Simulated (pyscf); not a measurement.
Elementary routes open to HO–B(F)–F + HCl in the gas phase (singlet surface):
A. HO–B(F)–Cl + HF (B–F, Cl–H broken; B–Cl, F–H formed)
B. H₂O + F–B(F)–Cl (B–O, Cl–H broken; H–O, B–Cl formed)

Optimised with ωB97X-D3(BJ)/def2-SVP in PySCF. Correlated levels are frozen-core, on RHF or UHF. ΔMP2 is the change of the MP2 total energy from the triple- to the quadruple-zeta basis.

Question: Rank the routes by free-energy barrier at 600 K, lowest first, for CCSD(T)/def2-TZVPP + ΔMP2(QZVPP) energies (ideal gas, 1 atm, RRHO with modes under 100 cm⁻¹ raised to 100, one conformer, R ln 2 for chiral ones without a mode under 150 cm⁻¹).

Answer: B (42.6 kcal/mol), A (52.8 kcal/mol)

Route B is the fastest of these, ahead of the next by 10.2 kcal/mol. The most stable products are those of B (ΔG = +12.9 kcal/mol), so kinetics and thermodynamics agree. At 1200 K B is still the fastest. B: On the product side the descent ends in an adduct with a B–O contact, 10.0 kcal/mol under the separated species and 18.1 kcal/mol under the saddle at ωB97X-D3(BJ)/def2-TZVP. Only these routes are compared; each barrier is that of the saddle found, and lower ones may exist. The CCSD(T) − MP2 part came from the unnamed code, without density fitting, on the same reference.
